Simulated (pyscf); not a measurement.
Thermochemistry of product channels of F–C(F)(O–Si(F)(F)–F)–Si(F)(F)–F on the singlet surface, in eV, from ωB97M-D3(BJ)/def2-TZVP energies (ideal gas, 1 atm, RRHO with modes under 100 cm⁻¹ raised to 100, one conformer, R ln 2 for chiral ones without a mode under 150 cm⁻¹). Optimised with ωB97X-D3(BJ)/def2-SVP in PySCF.

| products | ΔE | ΔH(298 K) | ΔG(298 K) | ΔG(900 K) |
|---|---|---|---|---|
| silicon tetrafluoride (F–Si(F)(F)–F) + F–C:–O–Si(F)(F)–F [singlet] | +0.49 | +0.39 | -0.14 | (withheld) |
| F–Si(F)(F)–Si(F)(F)–F + O=C(F)–F | +1.54 | +1.49 | +0.96 | (withheld) |

**Question.** What belongs in the gaps?

**Answer.** 
- silicon tetrafluoride (F–Si(F)(F)–F) + F–C:–O–Si(F)(F)–F [singlet], ΔG(900 K): -1.18
- F–Si(F)(F)–Si(F)(F)–F + O=C(F)–F, ΔG(900 K): -0.07

The channel to F–Si(F)(F)–Si(F)(F)–F + O=C(F)–F turns favourable between 298 and 1200 K (ΔG from +0.96 eV to -0.56 eV).

These are energies of the channels, which say nothing of barriers.
